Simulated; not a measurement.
# Molecular dynamics of C2H9B

input.yaml

```yaml
crystal:
  periodic: [false, false, false]
  atoms:
    - { symbol: B, position_ang: [-0.086172, -0.225015, 0.106954] }
    - { symbol: C, position_ang: [0.106258, -0.155673, 1.874639] }
    - { symbol: H, position_ang: [-0.789931, -0.275449, 2.491675] }
    - { symbol: H, position_ang: [0.926223, -0.745627, 2.298052] }
    - { symbol: H, position_ang: [0.399056, 0.896115, 1.915031] }
    - { symbol: C, position_ang: [1.331548, -0.020961, -0.598345] }
    - { symbol: H, position_ang: [2.091841, -0.735123, -0.255853] }
    - { symbol: H, position_ang: [1.261287, -0.117784, -1.688141] }
    - { symbol: H, position_ang: [1.721576, 0.985096, -0.392246] }
    - { symbol: H, position_ang: [-1.055499, 0.432216, -0.136826] }
    - { symbol: H, position_ang: [-0.491342, -1.429186, -0.123153] }
    - { symbol: H, position_ang: [-0.290546, -1.18071, 0.900312] }
basis:
  gaussian: { orbitals: "6-31G*" }
hamiltonian:
  xc: b3lyp
  dispersion: d4
md:
  timestep: 0.5
  n_steps: 200
  ensemble: nve
  temperature: 300.0
  initial_velocities: maxwell_boltzmann
  seed: 6802
```

Launched with:

```bash
$ dft run input.yaml --threads 1 --pin off --max-ram 2048MiB --backend cpu --events-out ev --progress --plain --runs-dir out
```

It starts at the highest image of a converged band, a first-order saddle point between two minima.

Output, in part (step lines, the closing report, with atoms numbered from 0):

```
md step     0: t =     0.00 fs  T =   300.0 K  F+E_penalty+E_count = -2895.97511256 eV  E_kin = 0.387780 eV  conserved = -2895.58733256 eV  (22 SCF iters)
[... lines left out ...]
Total energy: -2896.87717120 eV, -106.4582724678 hartree
Atom 0 at    -0.087009    -0.175058    -1.942872 Å, force    -0.778592    -1.674594     0.316135 eV/Å
Atom 1 at     0.226977    -0.308315     3.873777 Å, force     0.449341    -0.553245     0.501322 eV/Å
Atom 2 at     0.112765     0.719131     4.354736 Å, force     0.383466    -1.405767    -0.412462 eV/Å
Atom 3 at     1.303002    -0.742618     3.942832 Å, force    -1.558804     1.258674    -0.499604 eV/Å
Atom 4 at    -0.176449    -0.239158     2.826132 Å, force     0.659424    -0.241270     0.840731 eV/Å
Atom 5 at     1.186613     0.039104    -1.033504 Å, force    -0.892152     0.935898    -1.239608 eV/Å
Atom 6 at     1.298665    -0.710578    -0.276587 Å, force     0.307330    -0.425557     0.524512 eV/Å
Atom 7 at     2.054309     0.063672    -1.717219 Å, force     0.063061    -0.101788     0.229903 eV/Å
Atom 8 at     1.124527     1.053534    -0.607242 Å, force     0.222447    -0.158792     0.163630 eV/Å
Atom 9 at    -0.558732     0.614020    -2.708330 Å, force     0.300403     0.253248     0.038841 eV/Å
Atom 10 at    -0.731118    -1.274271    -1.897853 Å, force     0.774684     1.171753    -0.021521 eV/Å
Atom 11 at    -0.356768    -1.086816     4.439272 Å, force     0.069391     0.941440    -0.441880 eV/Å
Dipole moment:     0.131834     0.055380     0.064951 e Å
```

The steps, from the saved trajectory:

```csv
time (fs),T (K),potential energy less start (eV),conserved less start (meV/atom)
0,300,0.000,0.00
3,134,0.217,0.23
6,162,0.179,0.07
9,143,0.205,0.24
12,338,-0.048,0.11
15,381,-0.103,0.10
18,534,-0.302,0.04
21,705,-0.524,0.01
24,678,-0.486,0.21
27,839,-0.697,-0.03
30,831,-0.684,0.14
33,968,-0.863,0.04
36,946,-0.833,0.15
39,970,-0.865,0.13
42,1059,-0.981,-0.02
45,974,-0.868,0.19
48,1094,-1.027,0.00
51,1017,-0.925,0.20
54,1135,-1.080,-0.05
57,943,-0.829,0.25
60,1077,-1.005,-0.02
63,1011,-0.917,0.14
66,1079,-1.006,0.03
69,998,-0.900,0.17
72,1088,-1.018,0.01
75,1023,-0.934,0.10
78,1001,-0.904,0.14
81,1055,-0.975,0.06
84,1059,-0.981,0.06
87,1030,-0.944,0.02
90,938,-0.822,0.21
93,1103,-1.038,-0.03
96,1026,-0.936,0.18
99,1084,-1.014,0.00
```

The run went to its last step. The conserved energy stayed within 0.27 meV per atom of its start (net change 0.15 meV per atom), so the integration is sound. The kinetic energy rose, since the run started high on the potential surface and went downhill. It ends in pieces (CH4 + CH5B), so much of that is their flight and rotation, not heat. A run of 0.1 ps of so small a system gives no equilibrium averages. The orbitals stay closed-shell, which can raise the energy where a bond breaks towards radicals; this wasn't checked here.

Between its relaxed ends the band would form B1–H11, C2–H12 and break B1–C2, H11–H12. These pairs go: B1–H11 1.29 → 1.27 Å, C2–H12 1.47 → 1.13 Å, B1–C2 1.78 → 5.83 Å, H11–H12 1.07 → 6.35 Å. In the last frame they stand as after the step (other bonds may differ from the relaxed reactants and products). Also parted: B1–H12 1.26 → 6.45 Å. It ends as CH4 + CH5B. Pairs count as bonded within 1.25 times the sum of covalent radii (0.12 Å more for H–H).

Last frame:

```xyz
12
Properties=species:S:1:pos:R:3
B -0.087 -0.175 -1.943
C 0.227 -0.308 3.874
H 0.113 0.719 4.355
H 1.303 -0.743 3.943
H -0.176 -0.239 2.826
C 1.187 0.039 -1.034
H 1.299 -0.711 -0.277
H 2.054 0.064 -1.717
H 1.125 1.054 -0.607
H -0.559 0.614 -2.708
H -0.731 -1.274 -1.898
H -0.357 -1.087 4.439
```

The run took 2.8 min on 1 thread of AMD EPYC 9R45 96-Core Processor (Zen 5), with other jobs on the host, peak memory 0.14 GiB.
